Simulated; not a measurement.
# CH₂BN with the probe H2: a probe moved round a molecule

Aim: map the energy of CH₂BN (SMILES B#CN) with the probe H2 over two coordinates, and find its wells, ridges and stiffness.

Computed with an electronic-structure code. Level: RKS PBE0-D4/def2-TZVPD.

## Step 1: The starting structure

SMILES `B#CN`, 5 atoms, charge 0, spin multiplicity 1.

Atoms are counted from 1 here; the program's logs count them from 0.

Bond lengths: B1–C2 1.468 Å, C2–N3 1.300 Å, N3–H4 1.032 Å, N3–H5 1.032 Å. Angles: B1–C2–N3 144.8°, C2–N3–H4 123.0°, C2–N3–H5 123.0°, H4–N3–H5 114.0°.

Geometry (Å):

```mol
CH2BN
  3D, bonds by distance, orders not assigned

  5  4  0  0  0  0  0  0  0  0999 V2000
   -1.9645    0.0680    0.6712 B   0  0
   -0.5611   -0.3037    0.4554 C   0  0
    0.5296   -0.0090   -0.1885 N   0  0
    0.7596   -0.4035   -1.1135 H   0  0
    1.2364    0.6483    0.1755 H   0  0
  1  2  8  0
  2  3  8  0
  3  4  8  0
  3  5  8  0
M  END
```

This geometry comes from a loose relaxation at PBE in a small basis, which is not shown.

## Step 4: The grid

The probe is moved over a plane parallel to the molecule's main plane, 3.36 Å above it (x and y are the axes of that plane, centred on the molecule).

- x of the probe's H atom: 13 values from −3.0 to 3.0 Å
- y of the probe's H atom: 13 values from −3.0 to 3.0 Å

Nothing else is relaxed (molecule and probe rigid, the probe upright with H nearest the plane). Energies count from molecule and probe far apart, each relaxed in its own basis (no counterpoise correction). Points are written as (first, second).

The probe H2 moves over a plane: parallel to the molecule's main plane, 3.36 Å above it. The molecule is turned into the frame of its main axes, as the inputs below show.

(The set-up runs are not shown.)

## Step 5: Grid point (−0.5 Å, 1.0 Å)

input.yaml reads:

```yaml
crystal:
  periodic: [false, false, false]
  atoms:
    - { symbol: B, position_ang: [1.364086, -0.098358, 0.0] }
    - { symbol: C, position_ang: [-0.065455, 0.212377, 0.0] }
    - { symbol: "N", position_ang: [-1.298631, -0.114019, 0.0] }
    - { symbol: H, position_ang: [-1.830331, -0.252987, -0.857289] }
    - { symbol: H, position_ang: [-1.830331, -0.25298, 0.857291] }
    - { symbol: H, position_ang: [-0.5, 1.0, 3.36] }
    - { symbol: H, position_ang: [-0.5, 1.0, 4.106216] }
basis:
  gaussian: { orbitals: def2-TZVPD }
hamiltonian:
  xc: pbe0
  dispersion: d4
output:
  forces: true
```

Launch:

```bash
> dft run input.yaml --threads 1 --pin off --max-ram 2560MiB --backend cpu --events-out ev --progress --plain --runs-dir out
```

The session goes on with these runs: all other points of the grid.

**Question.** What will these runs give? Wanted: lowest point; highest computed point; largest force on an atom.

The runs gave:

| quantity | value |
| --- | --- |
| lowest point | (1.0 Å, 0.0 Å), −0.74 kcal/mol |
| highest computed point | (−2.5 Å, −0.5 Å), 0.71 kcal/mol above the lowest |
| largest force on an atom (eV/Å) | 0.007 at (−3.0 Å, 3.0 Å) to 0.074 at (0.5 Å, 0.0 Å); 0.072 at the lowest point |
| time for the whole task | 10 min on 1 thread, shared host |

What this shows: The lowest computed point is at (1.0 Å, 0.0 Å), −0.74 kcal/mol from molecule and probe far apart, each relaxed in its own basis (no counterpoise correction). The grid is coarse, so the true minimum lies between grid points and may sit elsewhere than the lowest one. No other kind of well shows on this grid. The highest computed point, (−2.5 Å, −0.5 Å), lies 0.71 kcal/mol above the lowest. Near the minimum the curvatures are about 0.0054 and 0.013 eV/Å² along the soft and the stiff direction. Without a counterpoise correction the wells come out somewhat too deep.

Hardware used for the timed run behind this: one thread of Arm Neoverse V1. The machine was shared with other jobs. The program was a development build.
